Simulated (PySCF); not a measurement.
PySCF input for nitrogen dioxide (NO₂), SMILES O=N[O], multiplicity 2, r2SCAN/def2-TZVPD. Coordinates come from a ωB97X-D3(BJ)/def2-TZVP optimisation.

```python
import numpy as np
from pyscf import gto, scf, dft, lo
from pyscf.data import radii
from pyscf.prop.polarizability import uks as pol

mol = gto.M(
    atom='''
    O     0.00000000    1.09303970    0.13964641
    N     0.00000000    0.00000000   -0.31919180
    O     0.00000000   -1.09303970    0.13964641
    ''',
    basis='def2-TZVPD',
    charge=0,
    spin=1,
    max_memory=1600,
    verbose=4,
)
mf = dft.UKS(mol, xc='r2scan').density_fit(auxbasis='def2-universal-jkfit')
mf.grids.level = 4
mf.conv_tol = 1e-10
mf.max_cycle = 100
mf.kernel()
fine, coarse = mf.grids, dft.Grids(mol).set(level=1).build(with_non0tab=True)
for _ in range(3):  # follow internal instabilities
    mf.grids = coarse
    mo, _, stable, _ = mf.stability(return_status=True, nroots=4)
    mf.grids = fine
    if stable:
        break
    mf.kernel(mf.make_rdm1(mo, mf.mo_occ))
mf.analyze()

dm = mf.make_rdm1()
dma, dmb = (dm[0], dm[1]) if dm.ndim == 3 else (dm / 2, dm / 2)
S, Zs, sl = mol.intor('int1e_ovlp'), mol.atom_charges(), mol.aoslice_by_atom()[:, 2:]
def atom_sum(d, blocks=sl):
    return np.array([d[p0:p1].sum() for p0, p1 in blocks])
pop = {'Mulliken': (atom_sum(np.diag(dma @ S)), atom_sum(np.diag(dmb @ S)))}
for name, c in (('lowdin', lo.orth_ao(mol, 'lowdin', pre_orth_ao=None)), ('meta_lowdin', lo.orth_ao(mol, 'meta_lowdin'))):
    c = S @ c
    pop[name] = (atom_sum(np.diag(c.T @ dma @ c)), atom_sum(np.diag(c.T @ dmb @ c)))

for name, (a, b) in pop.items():
    print(name, 'charges', (Zs - a - b).round(4), 'spin', (a - b).round(4))
PS, RS = (dma + dmb) @ S, (dma - dmb) @ S
mayer = np.array([[(PS[a:b, c:d] * PS[c:d, a:b].T + RS[a:b, c:d] * RS[c:d, a:b].T).sum() for c, d in sl] for a, b in sl])
c = S @ lo.orth_ao(mol, 'lowdin', pre_orth_ao=None)
wa, wb = c.T @ dma @ c, c.T @ dmb @ c
wiberg = np.array([[2 * (wa[a:b, e:f]**2 + wb[a:b, e:f]**2).sum() for e, f in sl] for a, b in sl])
for i in range(mol.natm):
    for j in range(i):
        if max(mayer[i, j], wiberg[i, j]) > 0.1:
            print(f'bond order {mol.atom_symbol(j)}{j + 1}-{mol.atom_symbol(i)}{i + 1}: Mayer {mayer[i, j]:.3f}, Wiberg (Lowdin) {wiberg[i, j]:.3f}')
# multipoles about the centre of nuclear charge
Zn = np.array([gto.charge(mol.atom_pure_symbol(i)) for i in range(mol.natm)])
O = Zn @ mol.atom_coords() / Zn.sum()
R = mol.atom_coords() - O
with mol.with_common_orig(O):
    r, rr = mol.intor('int1e_r'), mol.intor('int1e_rr').reshape(3, 3, mol.nao, mol.nao)
dip = (Zs @ R - np.einsum('xij,ij->x', r, dma + dmb)) * 2.541746473
q2 = np.einsum('a,ax,ay->xy', Zs, R, R) - np.einsum('xyij,ij->xy', rr, dma + dmb)
quad = (1.5 * q2 - 0.5 * np.trace(q2) * np.eye(3)) * 1.3450342
print('dipole / D', dip.round(4), 'traceless quadrupole (Buckingham) / D A', quad.round(4))
# charges fitted to the electrostatic potential on shells of 1.4 to 2.0 van der Waals radii
rv = radii.VDW[Zn]
leb = dft.LebedevGrid.MakeAngularGrid(50)[:, :3]
pts = np.vstack([p for s in (1.4, 1.6, 1.8, 2.0) for i in range(mol.natm) for p in [mol.atom_coord(i) + s * rv[i] * leb]
                 for p in [p[(np.linalg.norm(p[:, None] - mol.atom_coords(), axis=2) >= s * rv - 1e-6).all(1)]]])
A = 1 / np.linalg.norm(pts[:, None] - mol.atom_coords(), axis=2)
V = A @ Zs - np.hstack([np.einsum('gij,ij->g', mol.intor('int1e_grids', grids=p), dma + dmb) for p in np.array_split(pts, 40)])
n = mol.natm
esp = np.linalg.solve(np.block([[A.T @ A, np.ones((n, 1))], [np.ones((1, n)), np.zeros((1, 1))]]), np.r_[A.T @ V, mol.charge])[:n]
print('ESP charges', esp.round(4))
p = pol.Polarizability(mf)
p.max_cycle_cphf = 60
try:
    alpha = p.polarizability()
except RuntimeError as err:
    print('polarisability failed:', err)
```

Log of the run:

```
PySCF version 2.14.0

[INPUT] verbose = 4
[INPUT] num. atoms = 3
[INPUT] num. electrons = 23
[INPUT] charge = 0
[INPUT] spin (= nelec alpha-beta = 2S) = 1
[INPUT] symmetry False subgroup None
[INPUT] Mole.unit = angstrom
[INPUT] Symbol           X                Y                Z      unit          X                Y                Z       unit  Magmom
[INPUT]  1 O      0.000000000000   1.093039700000   0.139646410000 AA    0.000000000000   2.065545676277   0.263893469179 Bohr   0.0
[INPUT]  2 N      0.000000000000   0.000000000000  -0.319191800000 AA    0.000000000000   0.000000000000  -0.603185083207 Bohr   0.0
[INPUT]  3 O      0.000000000000  -1.093039700000   0.139646410000 AA    0.000000000000  -2.065545676277   0.263893469179 Bohr   0.0

nuclear repulsion = 65.4887661400361
number of shells = 41
number of NR pGTOs = 162
number of NR cGTOs = 117
basis = def2-TZVPD
ecp = {}


[settings echo left out]
init E= -205.683863643132
  alpha nocc = 12  HOMO = -0.212323716380354  LUMO = -0.0944146437446207
  beta  nocc = 11  HOMO = -0.380309563442349  LUMO = -0.212323716380347

WARN: HOMO -0.212323716380354 >= LUMO -0.212323716380347

cycle= 1 E= -204.925881646252  delta_E= 0.758  |g|= 0.667  |ddm|= 1.21
  alpha nocc = 12  HOMO = -0.231008624359569  LUMO = -0.114467024513637
  beta  nocc = 11  HOMO = -0.246816430912873  LUMO = -0.174429160318674
  HOMO = -0.23100862436  LUMO = -0.174429160319  gap/eV = 1.53961
cycle= 2 E= -204.327175318666  delta_E= 0.599  |g|= 1.48  |ddm|= 0.929
  alpha nocc = 12  HOMO = -0.243058538562096  LUMO = -0.0949997000326235
  beta  nocc = 11  HOMO = -0.315896766180982  LUMO = -0.167574038647487
  HOMO = -0.243058538562  LUMO = -0.167574038647  gap/eV = 2.05404
cycle= 3 E= -205.078763792873  delta_E= -0.752  |g|= 0.0431  |ddm|= 0.613
  alpha nocc = 12  HOMO = -0.257224325616647  LUMO = -0.106452341310408
  beta  nocc = 11  HOMO = -0.324043900989295  LUMO = -0.176900570908828
  HOMO = -0.257224325617  LUMO = -0.176900570909  gap/eV = 2.18572
[...]
MO #108 energy= 7.04270549173558   | 7.07876358112961   occ= 0 | 0
MO #109 energy= 7.09600102536951   | 7.13331911380082   occ= 0 | 0
MO #110 energy= 7.13220897618262   | 7.17905428300833   occ= 0 | 0
MO #111 energy= 7.37066549411329   | 7.41843824180676   occ= 0 | 0
MO #112 energy= 7.37295640701733   | 7.42195335767761   occ= 0 | 0
MO #113 energy= 7.66365029489333   | 7.72605598529939   occ= 0 | 0
MO #114 energy= 7.76237661946761   | 7.79264477631578   occ= 0 | 0
MO #115 energy= 32.3823649472515   | 32.3844180404313   occ= 0 | 0
MO #116 energy= 44.1540360449121   | 44.1563101593301   occ= 0 | 0
MO #117 energy= 44.2623026893446   | 44.2642320865062   occ= 0 | 0

To work with the spin densities directly, `use mulliken_meta_spin()` only printing them here.

 ** Mulliken spin pop alpha/beta on meta-lowdin orthogonal AOs **
 ** Mulliken Spin Density (per AO)  **
spin_pop of  0 O 1s       -0.00000
spin_pop of  0 O 2s        0.00381
spin_pop of  0 O 3s        0.00221
spin_pop of  0 O 4s        0.00147
spin_pop of  0 O 5s        0.00071
spin_pop of  0 O 6s        0.00012
spin_pop of  0 O 2px      -0.00778
spin_pop of  0 O 2py      -0.00730
spin_pop of  0 O 2pz       0.28004
spin_pop of  0 O 3px       0.00024
spin_pop of  0 O 3py       0.00165
spin_pop of  0 O 3pz       0.00101
spin_pop of  0 O 4px      -0.00004
spin_pop of  0 O 4py       0.00036
spin_pop of  0 O 4pz       0.00050
spin_pop of  0 O 5px      -0.00000
spin_pop of  0 O 5py      -0.00003
spin_pop of  0 O 5pz       0.00006
spin_pop of  0 O 3dxy     -0.00011
spin_pop of  0 O 3dyz      0.00030
spin_pop of  0 O 3dz^2    -0.00006
spin_pop of  0 O 3dxz      0.00000
spin_pop of  0 O 3dx2-y2    0.00025
spin_pop of  0 O 4dxy      0.00001
spin_pop of  0 O 4dyz      0.00002
spin_pop of  0 O 4dz^2     0.00007
spin_pop of  0 O 4dxz     -0.00001
spin_pop of  0 O 4dx2-y2    0.00003
spin_pop of  0 O 5dxy     -0.00002
spin_pop of  0 O 5dyz      0.00015
spin_pop of  0 O 5dz^2     0.00010
spin_pop of  0 O 5dxz     -0.00000
spin_pop of  0 O 5dx2-y2   -0.00000
spin_pop of  0 O 4f-3      0.00003
spin_pop of  0 O 4f-2      0.00000
spin_pop of  0 O 4f-1     -0.00004
spin_pop of  0 O 4f+0      0.00002
spin_pop of  0 O 4f+1     -0.00001
spin_pop of  0 O 4f+2      0.00010
spin_pop of  0 O 4f+3     -0.00001
spin_pop of  1 N 1s       -0.00000
spin_pop of  1 N 2s        0.14247
spin_pop of  1 N 3s        0.01058
spin_pop of  1 N 4s        0.00010
spin_pop of  1 N 5s        0.00003
spin_pop of  1 N 6s        0.00001
spin_pop of  1 N 2px       0.01617
spin_pop of  1 N 2py      -0.01551
spin_pop of  1 N 2pz       0.28642
spin_pop of  1 N 3px       0.00013
spin_pop of  1 N 3py       0.00036
spin_pop of  1 N 3pz       0.00114
spin_pop of  1 N 4px       0.00002
spin_pop of  1 N 4py       0.00002
spin_pop of  1 N 4pz      -0.00004
spin_pop of  1 N 3dxy     -0.00027
spin_pop of  1 N 3dyz     -0.00054
spin_pop of  1 N 3dz^2     0.00051
spin_pop of  1 N 3dxz     -0.00061
spin_pop of  1 N 3dx2-y2    0.00228
spin_pop of  1 N 4dxy      0.00001
spin_pop of  1 N 4dyz      0.00010
spin_pop of  1 N 4dz^2     0.00022
spin_pop of  1 N 4dxz     -0.00000
spin_pop of  1 N 4dx2-y2    0.00016
spin_pop of  1 N 5dxy      0.00003
spin_pop of  1 N 5dyz      0.00006
spin_pop of  1 N 5dz^2     0.00030
spin_pop of  1 N 5dxz     -0.00001
spin_pop of  1 N 5dx2-y2    0.00020
spin_pop of  1 N 4f-3      0.00001
spin_pop of  1 N 4f-2      0.00000
spin_pop of  1 N 4f-1     -0.00008
spin_pop of  1 N 4f+0     -0.00001
spin_pop of  1 N 4f+1     -0.00001
spin_pop of  1 N 4f+2      0.00011
spin_pop of  1 N 4f+3     -0.00004
spin_pop of  2 O 1s       -0.00000
spin_pop of  2 O 2s        0.00381
spin_pop of  2 O 3s        0.00221
spin_pop of  2 O 4s        0.00147
spin_pop of  2 O 5s        0.00071
spin_pop of  2 O 6s        0.00012
spin_pop of  2 O 2px      -0.00778
spin_pop of  2 O 2py      -0.00730
spin_pop of  2 O 2pz       0.28004
spin_pop of  2 O 3px       0.00024
spin_pop of  2 O 3py       0.00165
spin_pop of  2 O 3pz       0.00101
spin_pop of  2 O 4px      -0.00004
spin_pop of  2 O 4py       0.00036
spin_pop of  2 O 4pz       0.00050
spin_pop of  2 O 5px      -0.00000
spin_pop of  2 O 5py      -0.00003
spin_pop of  2 O 5pz       0.00006
spin_pop of  2 O 3dxy     -0.00011
spin_pop of  2 O 3dyz      0.00030
spin_pop of  2 O 3dz^2    -0.00006
spin_pop of  2 O 3dxz      0.00000
spin_pop of  2 O 3dx2-y2    0.00025
spin_pop of  2 O 4dxy      0.00001
spin_pop of  2 O 4dyz      0.00002
spin_pop of  2 O 4dz^2     0.00007
spin_pop of  2 O 4dxz     -0.00001
spin_pop of  2 O 4dx2-y2    0.00003
spin_pop of  2 O 5dxy     -0.00002
spin_pop of  2 O 5dyz      0.00015
spin_pop of  2 O 5dz^2     0.00010
spin_pop of  2 O 5dxz     -0.00000
spin_pop of  2 O 5dx2-y2   -0.00000
spin_pop of  2 O 4f-3      0.00003
spin_pop of  2 O 4f-2      0.00000
spin_pop of  2 O 4f-1     -0.00004
spin_pop of  2 O 4f+0      0.00002
spin_pop of  2 O 4f+1     -0.00001
spin_pop of  2 O 4f+2      0.00010
spin_pop of  2 O 4f+3     -0.00001
 ** Mulliken Spin Density (per atom)  **
spin density of  0 O =      0.27784
spin density of  1 N =      0.44432
spin density of  2 O =      0.27784
 ** Mulliken pop alpha/beta on meta-lowdin orthogonal AOs **
 ** Mulliken pop       alpha | beta **
pop of  0 O 1s        0.99997 | 0.99998
pop of  0 O 2s        0.87706 | 0.87325
pop of  0 O 3s        0.00652 | 0.00431
pop of  0 O 4s        0.00187 | 0.00040
pop of  0 O 5s        0.00123 | 0.00052
pop of  0 O 6s        0.00033 | 0.00022
pop of  0 O 2px       0.73507 | 0.74285
pop of  0 O 2py       0.67928 | 0.68658
pop of  0 O 2pz       0.93178 | 0.65174
pop of  0 O 3px       0.00205 | 0.00181
pop of  0 O 3py       0.00405 | 0.00240
pop of  0 O 3pz       0.00271 | 0.00170
pop of  0 O 4px       0.00015 | 0.00019
pop of  0 O 4py       0.00076 | 0.00041
pop of  0 O 4pz       0.00072 | 0.00022
pop of  0 O 5px       0.00000 | 0.00001
pop of  0 O 5py       0.00010 | 0.00013
pop of  0 O 5pz       0.00018 | 0.00012
pop of  0 O 3dxy      0.00154 | 0.00164
pop of  0 O 3dyz      0.00252 | 0.00222
pop of  0 O 3dz^2     0.00117 | 0.00123
pop of  0 O 3dxz      0.00029 | 0.00029
pop of  0 O 3dx2-y2    0.00329 | 0.00305
pop of  0 O 4dxy      0.00003 | 0.00003
pop of  0 O 4dyz      0.00025 | 0.00023
pop of  0 O 4dz^2     0.00023 | 0.00015
pop of  0 O 4dxz      0.00004 | 0.00005
pop of  0 O 4dx2-y2    0.00045 | 0.00042
pop of  0 O 5dxy      0.00014 | 0.00016
pop of  0 O 5dyz      0.00028 | 0.00014
pop of  0 O 5dz^2     0.00021 | 0.00012
pop of  0 O 5dxz      0.00003 | 0.00003
pop of  0 O 5dx2-y2    0.00017 | 0.00017
pop of  0 O 4f-3      0.00020 | 0.00017
pop of  0 O 4f-2      0.00005 | 0.00005
pop of  0 O 4f-1      0.00010 | 0.00013
pop of  0 O 4f+0      0.00011 | 0.00009
pop of  0 O 4f+1      0.00000 | 0.00001
pop of  0 O 4f+2      0.00025 | 0.00015
pop of  0 O 4f+3      0.00008 | 0.00009
pop of  1 N 1s        0.99996 | 0.99997
pop of  1 N 2s        0.69249 | 0.55002
pop of  1 N 3s        0.01763 | 0.00705
pop of  1 N 4s        0.00020 | 0.00009
pop of  1 N 5s        0.00020 | 0.00018
pop of  1 N 6s        0.00008 | 0.00007
pop of  1 N 2px       0.51439 | 0.49822
pop of  1 N 2py       0.46039 | 0.47590
pop of  1 N 2pz       0.77382 | 0.48741
pop of  1 N 3px       0.00196 | 0.00183
pop of  1 N 3py       0.00706 | 0.00670
pop of  1 N 3pz       0.00284 | 0.00170
pop of  1 N 4px       0.00039 | 0.00037
pop of  1 N 4py       0.00039 | 0.00037
pop of  1 N 4pz       0.00024 | 0.00028
pop of  1 N 3dxy      0.00308 | 0.00335
pop of  1 N 3dyz      0.00341 | 0.00395
pop of  1 N 3dz^2     0.00238 | 0.00187
pop of  1 N 3dxz      0.00056 | 0.00117
pop of  1 N 3dx2-y2    0.00359 | 0.00131
pop of  1 N 4dxy      0.00002 | 0.00001
pop of  1 N 4dyz      0.00012 | 0.00002
pop of  1 N 4dz^2     0.00026 | 0.00004
pop of  1 N 4dxz      0.00000 | 0.00000
pop of  1 N 4dx2-y2    0.00031 | 0.00015
pop of  1 N 5dxy      0.00011 | 0.00008
pop of  1 N 5dyz      0.00019 | 0.00013
pop of  1 N 5dz^2     0.00051 | 0.00021
pop of  1 N 5dxz      0.00009 | 0.00010
pop of  1 N 5dx2-y2    0.00029 | 0.00009
pop of  1 N 4f-3      0.00068 | 0.00068
pop of  1 N 4f-2      0.00003 | 0.00003
pop of  1 N 4f-1      0.00024 | 0.00032
pop of  1 N 4f+0      0.00030 | 0.00031
pop of  1 N 4f+1      0.00000 | 0.00001
pop of  1 N 4f+2      0.00084 | 0.00073
pop of  1 N 4f+3      0.00039 | 0.00042
pop of  2 O 1s        0.99997 | 0.99998
pop of  2 O 2s        0.87706 | 0.87325
pop of  2 O 3s        0.00652 | 0.00431
pop of  2 O 4s        0.00187 | 0.00040
pop of  2 O 5s        0.00123 | 0.00052
pop of  2 O 6s        0.00033 | 0.00022
pop of  2 O 2px       0.73507 | 0.74285
pop of  2 O 2py       0.67928 | 0.68658
pop of  2 O 2pz       0.93178 | 0.65174
pop of  2 O 3px       0.00205 | 0.00181
pop of  2 O 3py       0.00405 | 0.00240
pop of  2 O 3pz       0.00271 | 0.00170
pop of  2 O 4px       0.00015 | 0.00019
pop of  2 O 4py       0.00076 | 0.00041
pop of  2 O 4pz       0.00072 | 0.00022
pop of  2 O 5px       0.00000 | 0.00001
pop of  2 O 5py       0.00010 | 0.00013
pop of  2 O 5pz       0.00018 | 0.00012
pop of  2 O 3dxy      0.00154 | 0.00164
pop of  2 O 3dyz      0.00252 | 0.00222
pop of  2 O 3dz^2     0.00117 | 0.00123
pop of  2 O 3dxz      0.00029 | 0.00029
pop of  2 O 3dx2-y2    0.00329 | 0.00305
pop of  2 O 4dxy      0.00003 | 0.00003
pop of  2 O 4dyz      0.00025 | 0.00023
pop of  2 O 4dz^2     0.00023 | 0.00015
pop of  2 O 4dxz      0.00004 | 0.00005
pop of  2 O 4dx2-y2    0.00045 | 0.00042
pop of  2 O 5dxy      0.00014 | 0.00016
pop of  2 O 5dyz      0.00028 | 0.00014
pop of  2 O 5dz^2     0.00021 | 0.00012
pop of  2 O 5dxz      0.00003 | 0.00003
pop of  2 O 5dx2-y2    0.00017 | 0.00017
pop of  2 O 4f-3      0.00020 | 0.00017
pop of  2 O 4f-2      0.00005 | 0.00005
pop of  2 O 4f-1      0.00010 | 0.00013
pop of  2 O 4f+0      0.00011 | 0.00009
pop of  2 O 4f+1      0.00000 | 0.00001
pop of  2 O 4f+2      0.00025 | 0.00015
pop of  2 O 4f+3      0.00008 | 0.00009
In total            12.00000 | 11.00000
 [note: PySCF takes these on meta-Lowdin orbitals]
 ** Mulliken atomic charges   ( Nelec_alpha | Nelec_beta ) **
charge of  0O =     -0.23270  (     4.25527      3.97743 )
charge of  1N =      0.46540  (     3.48946      3.04514 )
charge of  2O =     -0.23270  (     4.25527      3.97743 )
Dipole moment(X, Y, Z, Debye):  0.00000, -0.00000, -0.30232
Mulliken charges [-0.3701  0.7401 -0.3701] spin [0.2767 0.4465 0.2767]
lowdin charges [ 0.1048 -0.2096  0.1048] spin [0.2857 0.4286 0.2857]
meta_lowdin charges [-0.2327  0.4654 -0.2327] spin [0.2778 0.4443 0.2778]
bond order O1-N2: Mayer 1.533, Wiberg (Lowdin) 2.969
bond order O1-O3: Mayer 0.335, Wiberg (Lowdin) 0.795
bond order N2-O3: Mayer 1.533, Wiberg (Lowdin) 2.969
dipole / D [ 0.     -0.     -0.3023] traceless quadrupole (Buckingham) / D A [[ 1.8692  0.     -0.    ]
 [ 0.     -2.5129 -0.    ]
 [-0.     -0.      0.6436]]
ESP charges [-0.1177  0.2354 -0.1177]
Isotropic polarizability 18.360387499
Polarizability anisotropy 14.6443570694
```

Self-consistency was reached.
